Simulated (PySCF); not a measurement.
C4H8NO (doublet state).
Geometry (GFN2-xTB, Å), atoms numbered from 1 in this order:
```xyz
14
C4H8NO angstrom
C     -0.7245    1.1903    0.4595
C     -0.2926   -0.1536    0.0051
C     -1.2738   -1.2611   -0.1314
N      1.0180   -0.4046   -0.2942
C      2.0846    0.4458   -0.2431
O      2.0665    1.6166    0.0860
H     -1.7954    1.1940    0.6450
H     -0.4854    1.9522   -0.2844
H     -0.2008    1.4837    1.3711
H     -1.7666   -1.4638    0.8230
H     -2.0604   -0.9987   -0.8437
H     -0.7972   -2.1785   -0.4715
H      1.2167   -1.3505   -0.5949
H      3.0103   -0.0723   -0.5487
```

The hyperfine couplings belong to this conformer and change with its torsions.

The species is `C[C](C)NC=O` [radical].

Computed with UKS B3LYP, pcH-1 on C H N O, non-relativistic, mean-field spin-orbit, GIAO (PySCF 2.14.0). Isolated species at its GFN2-xTB geometry (one conformer only). Couplings are sensitive to structure, and on GFN2-xTB geometries they can be far from those on DFT ones. Stability of the SCF solution: not tested.

Question: Give the principal g shifts and their parts.

Answer: 
```csv
Δg (ppm),1,2,3
relativistic mass correction,-179,-179,-179
gauge correction,-7,32,37
orbital Zeeman/spin–orbit,-11,1230,1721
total,-197,1083,1578
```

So g = 2.00212, 2.00340, 2.00390 and g_iso = 2.00314; the tensor is rhombic: the two nearest values differ by 28 % of g3 − g1. Axes: g3 points within 7° of the C2–C3 bond.

Question: What are the electron Larmor frequencies g μB B/h along the three axes at 3350 mT?

Answer: 93.8744, 93.9343, 93.9576 GHz for g1, g2 and g3, a range of 83.2 MHz.

Question: At 9.788 GHz, how far is the centre of the isotropic spectrum from where a free electron (g = 2.002319) resonates?

Answer: B = hν/(g μB) with μB/h = 13.99624 MHz/mT gives 349.26 mT for the free electron and 349.12 mT at g_iso, 0.14 mT lower.

Question: In a frozen sample, at which fields do the three g values resonate at 9.5, 34, 94 and 263 GHz (hyperfine left aside), and which band first spreads them over more than twice a line width of 0.3 mT?

Answer: 
| band | GHz | B(g3) mT | B(g2) mT | B(g1) mT | spread mT |
| --- | --- | --- | --- | --- | --- |
| X | 9.5 | 338.72 | 338.80 | 339.02 | 0.30 |
| Q | 34.0 | 1212.25 | 1212.55 | 1213.32 | 1.07 |
| W | 94.0 | 3351.51 | 3352.34 | 3354.48 | 2.97 |
| J | 263.0 | 9377.10 | 9379.42 | 9385.42 | 8.31 |

The spread grows in proportion to the frequency. Q band is the first where it exceeds 0.6 mT.

Largest spin populations (Mulliken): C2 (+0.80), O6 (+0.14), C5 (+0.08) and C3 (-0.08). The positive populations add up to 1.17 and the negative ones to -0.17, together 2S = 1. The angles at C2 add up to 360.0°, so it is planar.

The HOMO–LUMO gaps are 4.67 eV among the α and 5.83 eV among the β orbitals.

The PySCF run behind this (14 atoms in its input) took 39 s of wall time on one thread of Arm Neoverse V2, with a peak memory of 0.89 GiB. The host was shared with other jobs.
